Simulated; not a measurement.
A nudged elastic band was laid between two geometries of CH₅NSi (8 atoms, charge 0, multiplicity 1).

Theory: RKS PBE-D4/def2-SVPD.

```
movable images  : 7
climbing image  : yes
spring          : 5.0 eV/Å²
optimiser       : quadratic models (default)
start path      : through a guess of the saddle point
force threshold : 0.05 eV/Å
iteration limit : 60
end points      : relaxed
```

Initial state:

```xyz
8
Properties=species:S:1:pos:R:3
C -0.625 0.336 -0.624
N -0.334 0.590 0.820
Si 0.582 -0.802 0.218
H -1.672 0.051 -0.832
H -0.220 1.049 -1.367
H 0.107 1.487 1.039
H 2.029 -0.645 -0.126
H 0.226 -2.123 0.815
```

Final state:

```xyz
8
Properties=species:S:1:pos:R:3
C -0.448 0.098 -0.673
N -0.149 -0.062 0.782
Si 1.019 -1.170 -0.443
H -1.449 -0.291 -0.921
H -0.319 1.136 -1.016
H 0.249 0.755 1.249
H 2.063 -0.027 -0.392
H -0.873 -0.496 1.357
```

Problem. What changes between the two ends?

Solution. Bonds broken: Si3–H8. Bonds formed: N2–H8.

Problem. What energy profile does the band end with?

Solution. It converged. The highest image is number 4 of 0 to 8, 32.5 kcal/mol above the first end and 27.8 kcal/mol above the last; the last end lies 4.7 kcal/mol above the first. A vibrational analysis at the climbing image gives one clearly imaginary mode, 1020i cm⁻¹: a first-order saddle point. The orbitals stay closed-shell, which can raise the energy where a bond breaks towards radicals; this wasn't checked here.

```json
{"image": "0", "path coordinate (Å)": "0.00", "energy (kcal/mol)": "0.0", "Si3–H8 (Å)": "1.49", "N2–H8 (Å)": "2.77"}
{"image": "1", "path coordinate (Å)": "0.41", "energy (kcal/mol)": "4.6", "Si3–H8 (Å)": "1.48", "N2–H8 (Å)": "2.57"}
{"image": "2", "path coordinate (Å)": "0.83", "energy (kcal/mol)": "17.1", "Si3–H8 (Å)": "1.47", "N2–H8 (Å)": "2.30"}
{"image": "3", "path coordinate (Å)": "1.24", "energy (kcal/mol)": "26.7", "Si3–H8 (Å)": "1.51", "N2–H8 (Å)": "2.00"}
{"image": "4", "path coordinate (Å)": "1.66", "energy (kcal/mol)": "32.5", "Si3–H8 (Å)": "1.60", "N2–H8 (Å)": "1.54"}
{"image": "5", "path coordinate (Å)": "2.04", "energy (kcal/mol)": "21.9", "Si3–H8 (Å)": "1.85", "N2–H8 (Å)": "1.13"}
{"image": "6", "path coordinate (Å)": "2.43", "energy (kcal/mol)": "15.3", "Si3–H8 (Å)": "2.19", "N2–H8 (Å)": "1.03"}
{"image": "7", "path coordinate (Å)": "2.81", "energy (kcal/mol)": "8.6", "Si3–H8 (Å)": "2.44", "N2–H8 (Å)": "1.01"}
{"image": "8", "path coordinate (Å)": "3.20", "energy (kcal/mol)": "4.7", "Si3–H8 (Å)": "2.70", "N2–H8 (Å)": "1.02"}
```

Problem. What is the geometry of the highest image?

Solution. 
```xyz
8
Properties=species:S:1:pos:R:3
C -0.612 0.259 -0.599
N -0.514 0.305 0.804
Si 0.681 -1.191 -0.251
H -1.599 -0.041 -0.985
H -0.108 1.057 -1.173
H 0.225 0.954 1.113
H 1.954 -0.333 -0.182
H 0.065 -1.066 1.218
```

Problem. What are the harmonic wavenumbers there?

Solution. 1020i, 443, 518, 574, 663, 753, 859, 943, 968, 1057, 1148, 1272, 1417, 1877, 1987, 3013, 3111, 3411 cm⁻¹.

Time of the run: 2.5 min on 2 threads of Intel(R) Xeon(R) Platinum 8259CL CPU @ 2.50GHz (Skylake/Cascade Lake), on a shared host, peak memory 0.21 GiB.
